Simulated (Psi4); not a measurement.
# C3H6O3 (1,3,5-trioxane) at BHLYP/def2-SVP

What is the vertical ionisation energy of C3H6O3 (1,3,5-trioxane) at BHLYP/def2-SVP? 

The results are computed with Psi4 1.11.

3 further runs of the same task are left out: 3 set aside as unsound or not needed.

## Step 1: The molecule

C3H6O3 has 12 atoms, charge 0, and is taken as a singlet. As SMILES, `C1OCOCO1`. Geometry: relaxed at PBE0-D4/def2-TZVP. The six-membered ring is boat-like, not the chair, which as a rule lies lower.

Bond lengths: C1–O2 1.406 Å, O2–C3 1.406 Å, C3–O4 1.398 Å, O4–C5 1.404 Å, C1–O6 1.398 Å, C5–O6 1.404 Å, C1–H7 1.100 Å, C1–H8 1.090 Å, C3–H9 1.090 Å, C3–H10 1.100 Å, C5–H11 1.097 Å, C5–H12 1.097 Å. Some angles: C1–O2–C3 110.4°, O2–C1–O6 110.7°, O2–C3–O4 110.7°, C3–O4–C5 110.4°, O4–C5–O6 110.9°, C1–O6–C5 110.4°, O2–C1–H7 109.9°, O2–C1–H8 108.0°, O6–C1–H7 110.3°, O6–C1–H8 107.8°.

## Step 2: Energy and gradient at BHLYP/def2-SVP

c3h6o3.dat reads:

```
memory 1600 MB

molecule geom {
  C     -0.908600    -0.603100     0.776800
  O      0.282700    -0.252400     1.436900
  C      1.174400     0.367100     0.543000
  O      1.015900    -0.147200    -0.747600
  C     -0.237900     0.214400    -1.266900
  O     -1.194600     0.309800    -0.243100
  H     -0.823100    -1.619600     0.365200
  H     -1.720800    -0.556600     1.501700
  H      2.189000     0.139800     0.869000
  H      1.009000     1.454600     0.542700
  H     -0.501500    -0.561900    -1.995500
  H     -0.207400     1.199600    -1.748200
  symmetry c1
}

set {
  basis                def2-SVP
  puream               true
  e_convergence        1e-09
  d_convergence        1e-08
  scf_type             pk
  dft_radial_points    99
  dft_spherical_points 590
}

energy_value, wavefunction = gradient('bhhlyp', return_wfn=True)
oeprop(wavefunction, 'QUADRUPOLE', 'DIPOLE', 'LOWDIN_CHARGES', title='BHHLYP')
```

Command:

```sh
$ psi4 c3h6o3.dat c3h6o3.out -n 1
```

c3h6o3.out:

```text
[...]
  Running in c1 symmetry.
[...]
  Nuclear repulsion =  272.881803250496944
[...]
  Multiplicity = 1
[...]
  Nalpha       = 24
  Nbeta        = 24
[...]
    Number of basis functions: 114
[...]
   @RKS iter   1:  -343.00404546907674   -2.49970e-01   4.55809e-03 ADIIS/DIIS
[...]
   @RKS iter  11:  -343.11717267281625   -2.78533e-12   3.42073e-09 DIIS
[...]
  @RKS Final Energy:  -343.11717267281625
   => Energetics <=
    Nuclear Repulsion Energy =            272.8818032504969437
    One-Electron Energy =               -1009.6040978977049463
    Two-Electron Energy =                 416.5723669493042962
    DFT Exchange-Correlation Energy =     -22.9672449749126173
    Empirical Dispersion Energy =           0.0000000000000000
    VV10 Nonlocal Energy =                  0.0000000000000000
    Total Energy =                       -343.1171726728162525
[...]
  -Total Gradient:
     Atom            X                  Y                   Z
    ------   -----------------  -----------------  -----------------
       1       -0.001280123562    -0.005499819036    -0.002843559130
       2        0.002708082451    -0.002459653001     0.014082833887
       3        0.000455176952     0.006231448811    -0.001236341188
       4        0.010133896235    -0.007604890088    -0.007189913750
       5       -0.000461202864     0.000384436434    -0.002504274080
       6       -0.011539765176     0.008868954722    -0.000193016575
       7        0.000646555985    -0.000782030848    -0.000727719925
       8        0.000054505931     0.000771877906     0.000281490695
       9        0.000015918093    -0.000832127959     0.000025443147
      10       -0.000813420902     0.000943725984    -0.000147855596
      11        0.000529990549    -0.001191673088    -0.000056891986
      12       -0.000450182684     0.001170204369     0.000505874512
[...]
 Multipole Moments:
 ------------------------------------------------------------------------------------
     Multipole            Electronic (a.u.)      Nuclear  (a.u.)        Total (a.u.)
 ------------------------------------------------------------------------------------
 L = 1.  Multiply by 2.5417464519 to convert [e a0] to [Debye]
 Dipole X            :          0.1115953           -0.1725782           -0.0609828
 Dipole Y            :         -0.0999390            0.1546465            0.0547074
 Dipole Z            :          0.5757442           -0.8913038           -0.3155596
 Magnitude           :                                                    0.3260210
 L = 2.  Multiply by 1.3450342976 to convert [e a0^2] to [Debye ang]
 Quadrupole XX       :       -182.0047511          155.7165480          -26.2882031
 Quadrupole XY       :        -15.1991769           17.6901343            2.4909574
[...]
```

Run time: 54 s. Hardware: 1 thread of AMD EPYC 7R43 (Zen 3), shared host; peak memory 0.69 GiB.

## Step 3: The doublet cation: the energy at UBHLYP/def2-SVP

job.inp reads:

```
memory 1.6 GB

molecule {
  1 2
  C     -0.908600    -0.603100     0.776800
  O      0.282700    -0.252400     1.436900
  C      1.174400     0.367100     0.543000
  O      1.015900    -0.147200    -0.747600
  C     -0.237900     0.214400    -1.266900
  O     -1.194600     0.309800    -0.243100
  H     -0.823100    -1.619600     0.365200
  H     -1.720800    -0.556600     1.501700
  H      2.189000     0.139800     0.869000
  H      1.009000     1.454600     0.542700
  H     -0.501500    -0.561900    -1.995500
  H     -0.207400     1.199600    -1.748200
  symmetry c1
  no_reorient
  no_com
}

set {
  basis def2-SVP
  reference uks
  puream true
  e_convergence 1e-09
  d_convergence 1e-08
  scf_type pk
  dft_radial_points 99
  dft_spherical_points 590
  maxiter 200
}

E = energy('bhhlyp')
print_variables()
```

Command:

```sh
$ psi4 -i job.inp -o job.out -n 1
```

job.out:

```text
[...]
  Running in c1 symmetry.
[...]
  Nuclear repulsion =  272.881803250497001
[...]
  Multiplicity = 2
[...]
  Nalpha       = 24
  Nbeta        = 23
[...]
    Number of basis functions: 114
[...]
   @UKS iter   1:  -342.67669018523753    7.73854e-02   3.29203e-03 ADIIS/DIIS
[...]
   @UKS iter  20:  -342.74357493843934   -1.38698e-11   9.00294e-09 DIIS
[...]
   @S^2 Observed:                7.581940836E-01
[...]
    Orbital Energies [Eh]
    ---------------------
    Alpha Occupied:
       1A    -20.091619     2A    -19.944687     3A    -19.944648
       4A    -10.958461     5A    -10.958422     6A    -10.905771
       7A     -1.565873     8A     -1.443620     9A     -1.393604
      10A     -1.103055    11A     -1.051968    12A     -0.922161
      13A     -0.907092    14A     -0.900173    15A     -0.887677
      16A     -0.786096    17A     -0.785069    18A     -0.774900
      19A     -0.724258    20A     -0.712507    21A     -0.706879
      22A     -0.631137    23A     -0.630547    24A     -0.570918
    Alpha Virtual:
      25A     -0.095505    26A     -0.063611    27A     -0.058913
[...]
  @UKS Final Energy:  -342.74357493843934
   => Energetics <=
    Nuclear Repulsion Energy =            272.8818032504970006
    One-Electron Energy =                -997.2946421286471832
    Two-Electron Energy =                 404.4237154094901712
    DFT Exchange-Correlation Energy =     -22.7544514697793510
    Empirical Dispersion Energy =           0.0000000000000000
    VV10 Nonlocal Energy =                  0.0000000000000000
    Total Energy =                       -342.7435749384393375
[...]
 Multipole Moments:
 ------------------------------------------------------------------------------------
     Multipole            Electronic (a.u.)      Nuclear  (a.u.)        Total (a.u.)
 ------------------------------------------------------------------------------------
 L = 1.  Multiply by 2.5417464519 to convert [e a0] to [Debye]
 Dipole X            :         -1.6265574            1.7850353            0.1584779
 Dipole Y            :          1.3563573           -1.4968521           -0.1404947
 Dipole Z            :         -5.6980480            6.4664538            0.7684058
 Magnitude           :                                                    0.7970580
[...]
```

Run time: 1.8 min. Hardware: 1 thread of AMD EPYC 7R43 (Zen 3), shared host; peak memory 0.69 GiB.

## Step 4: Results

Level: BHLYP/def2-SVP.

| quantity | value |
| --- | --- |
| singlet C3H6O3: total energy | -343.11717 Eh |
| singlet C3H6O3: dipole moment | 0.83 D |
| singlet C3H6O3: HOMO energy | -9.06 eV |
| singlet C3H6O3: LUMO energy | 2.77 eV |
| singlet C3H6O3: HOMO–LUMO gap | 11.82 eV |
| singlet C3H6O3: largest force on an atom | 0.749 eV/Å |
| doublet cation: total energy | -342.74357 Eh |
| doublet cation: HOMO energy (highest over α and β) | -15.45 eV |
| doublet cation: LUMO energy (lowest over α and β) | -11.21 eV |
| doublet cation: ⟨S²⟩ | 0.758 |
| vertical ionisation energy (to the doublet cation) | 10.166 eV |

What this shows: Removing an electron at fixed nuclei costs 10.17 eV (234 kcal/mol). The largest force (singlet C3H6O3) is 0.75 eV/Å: the shape isn't a stationary point for this species at this level. The negative HOMO energy of the first species, 9.06 eV, lies 1.11 eV below that difference.
